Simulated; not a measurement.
## What a trial cell of Ta2S relaxes into

These are results of DFT PBE, scalar-relativistic, plane waves, PAW, not measurements.

The start puts Ta2S on the anti-quartz structure type (P3_121, No. 152), with S in place of Si, Ta in place of O, at a guessed volume.

Input of the last, converged step (default PAW datasets):

```yaml
crystal:
  lattice:
    - [5.4152891058, 0.0, 0.0]
    - [-2.7076445529, 4.6897779344, 0.0]
    - [0.0, 0.0, 5.9832264359]
  atoms:
    - { symbol: Ta, position: [0.2453258996, 0.3659890586, 0.286463315] }
    - { symbol: Ta, position: [0.6340109414, 0.879336841, 0.6197966483] }
    - { symbol: Ta, position: [0.120663159, 0.7546741004, 0.9531299816] }
    - { symbol: Ta, position: [0.3659890586, 0.2453258996, 0.713536685] }
    - { symbol: Ta, position: [0.879336841, 0.6340109414, 0.3802033517] }
    - { symbol: Ta, position: [0.7546741004, 0.120663159, 0.0468700184] }
    - { symbol: S, position: [0.3879694108, 0.0, 0.3333333333] }
    - { symbol: S, position: [0.0, 0.3879694108, 0.6666666667] }
    - { symbol: S, position: [0.6120305892, 0.6120305892, 0.0] }
basis:
  ecutwfc: 420
kpoints:
  mp_grid: { grid: [12, 12, 6] }
hamiltonian:
  xc: pbe
scf:
  occupations: { method: gaussian, width: 0.1 }
output:
  forces: true
  stress: true
  eigenvalues: true
relax:
  adjacent_minimum: "off"
  f_tol: 0.01
  max_steps: 80
  cell: { stress_tol: 0.05 }
```

Launched as:

```bash
dft run input.yaml --threads 1 --pin off --max-ram 2560MiB --backend cpu --events-out ev --progress --plain --runs-dir out
```

The run took 4.2 min on 1 thread of Intel(R) Xeon(R) Platinum 8488C (Sapphire Rapids) (shared host), peak memory 0.97 GiB.

End of the output:

```
SCF converged after 4 iterations
Free energy (F): -62301.053971 eV
Harris-Foulkes:  -62301.053971 eV  (|F-HF|=2.91e-11)
Internal energy: -62301.029319 eV  (E = F + TS)
E sigma→0 (E₀):  -62301.041645 eV
Entropy (-TS):   -0.024652 eV (-2.739 meV/atom)
Fermi energy:    17.375173 eV
--- Per-component energies (eV) ---
  E_band       = -654.587100
  E_kinetic    = 2532.499209
  E_local      = -3938.197889  (includes V_loc(G=0)·N_el)
  E_nonlocal   = 171.874284
  E_hartree    = 1383.726783
  E_xc         = -1606.905064
  E_vxc        = -1493.659323  (∫ρ·V_xc dr)
  E_paw        = -52181.881657  (= ΣΔE_a)
  E_vpaw       = -694.557897  (= ΣTr[D̂ρ^β])
  E_aug_tail   = 0.000965  (compensation charges beyond the density's cutoff)
  E_ewald      = -8662.145950
  E_smearing   = -0.024652  (= −TS)
  E_closure    = 0.000000  (closes the sum)
  Σ components = -62301.053971   (vs F -62301.053971, Δ=0.00e0)
--- Forces (eV/Å), atoms counted from 1 ---
  atom   1  Ta     0.00022328     0.00271784     0.00405096
  atom   2  Ta    -0.00246536    -0.00116555     0.00405096
  atom   3  Ta     0.00224208    -0.00155229     0.00405096
  atom   4  Ta     0.00224208     0.00155229    -0.00405096
  atom   5  Ta     0.00022328    -0.00271784    -0.00405096
  atom   6  Ta    -0.00246536     0.00116555    -0.00405096
  atom   7  S     -0.00127032     0.00000000     0.00000000
  atom   8  S      0.00063516    -0.00110013     0.00000000
  atom   9  S      0.00063516     0.00110013     0.00000000
  max |Σ_I F_I| component: 3.72e-17 eV/Å
--- Stress (GPa, compression-positive) ---
       -0.045623       0.000000       0.000000
        0.000000      -0.045623       0.000000
        0.000000       0.000000      -0.041952
  P = ⅓ Tr σ = -0.0444 GPa (-0.444 kbar)
--- Relaxed structure (4 steps of the walk, 3 accepted, 1 SCFs on fresh bases) ---
  F+E_penalty+E_count = -62301.05397126 eV   max|allowed force component| = 4.051e-3 eV/Å   (the final SCF, on the basis selected at the relaxed cell)
  cell:  # Å, volume = 152.0260 Å³
    - [5.414505, 0.000000, 0.000000]
    - [-2.707253, 4.689099, 0.000000]
    - [0.000000, 0.000000, 5.987835]
  atoms:
    - { symbol: Ta, position: [0.246655, 0.366691, 0.285596] }
    - { symbol: Ta, position: [0.633309, 0.879964, 0.618929] }
    - { symbol: Ta, position: [0.120036, 0.753345, 0.952263] }
    - { symbol: Ta, position: [0.366691, 0.246655, 0.714404] }
    - { symbol: Ta, position: [0.879964, 0.633309, 0.381071] }
    - { symbol: Ta, position: [0.753345, 0.120036, 0.047737] }
    - { symbol: S, position: [0.386934, 0.000000, 0.333333] }
    - { symbol: S, position: [0.000000, 0.386934, 0.666667] }
    - { symbol: S, position: [0.613066, 0.613066, 0.000000] }
```

Absolute energies hang on the potentials; compare differences alone.

The result has space group P3_121 (No. 152). Around Ta lie 2 S at 2.45–2.47 Å, 1 S at 2.67 Å, 2 Ta at 2.72–2.80 Å, 2 Ta at 3.04 Å, 1 S at 3.13 Å and 2 Ta at 3.20 Å (next Ta at 3.49 Å); around S lie 4 Ta at 2.45–2.47 Å and 2 Ta at 2.67 Å.

Against the elements it lies at -0.15 eV/atom. The zero of energy is the elements' standard structures at the same level; no fitted shifts are applied.

The k mesh leaves about 4 meV/atom of noise in metals. Spin–orbit coupling is left out.

Symmetry constrained the relaxation, so the result can be a saddle point.